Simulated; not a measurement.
C2H3ClO, SMILES `ClC1CO1` from Hartree–Fock to CCSD(T)

```xyz
7

Cl   -0.287   -2.053    0.409
C    -0.251   -0.486   -0.381
C     0.189    0.690    0.348
O     0.993    0.056   -0.651
H    -0.989   -0.439   -1.175
H     0.540    0.562    1.367
H    -0.195    1.670    0.082
```

Total charge 0; spin multiplicity 1. The structure was optimised at the PBE0-D4/def2-TZVP level. Frozen core, restricted reference. CBS rows extrapolate triple and quadruple zeta; past MP2 they add the triple-zeta difference.

| basis | HF (Eh) | MP2 corr. | CCSD corr. | (T) | CCSD(T) total |
| --- | --- | --- | --- | --- | --- |
| def2-SVP | -611.52208 | -0.58875 | -0.62092 | -0.01829 | -612.16129 |
| def2-TZVPP | -611.86369 | -0.75379 | -0.78147 | -0.03409 | -612.67925 |
| def2-QZVPP | -611.88351 | -0.81317 | – | – | – |
| CBS(def2) | -611.88624 | -0.85715 | -0.88483 | as TZ | -612.80516 |

Wall-clock times of runs on this molecule (7 atoms): PBE0-D4/def2-SVP single point, 0.6 s; PBE0-D4/def2-TZVPP single point, 1.5 s; PBE0-D4/def2-TZVP relaxation, 11 s; PBE0-D4/def2-TZVP vibrational analysis, 45 s. They ran on 4 threads (processor not recorded). The program was a development build.
